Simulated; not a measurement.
Solid ammonia, treated with PBE0 (plane waves, PAW).

Run with plane-wave cutoff 460 eV, 6×6×6 k mesh, Fermi–Dirac smearing 0.01 eV, scalar-relativistic PAW data made under PBE.

Cell (relaxed at this level):

H3N is modelled in the cubic space group P2₁3 (No. 198), Pearson symbol cP16. Conventional cell: a = b = c = 5.1916 Å, α = β = γ = 90.00°. H on 12b has 1 N at 1.017 Å. N on 4a sees 3 H at 1.017 Å (trigonal pyramidal). (Neighbours: up to the widest gap in distance over summed covalent radii, below 1.35, at either atom.)

Q: Estimate the band gap that the calculation returns.

A: 
band gap: 6.60 eV (on the SCF k mesh) (direct)

Note: the cell comes from a level without a dispersion term, which matters for the spacing of layers, chains or molecules.

The computed numbers hold no vibrational or temperature effects.

It cost around 60 core-minutes (rough) of CPU time.

The program is a quantum-chemistry and plane-wave code.
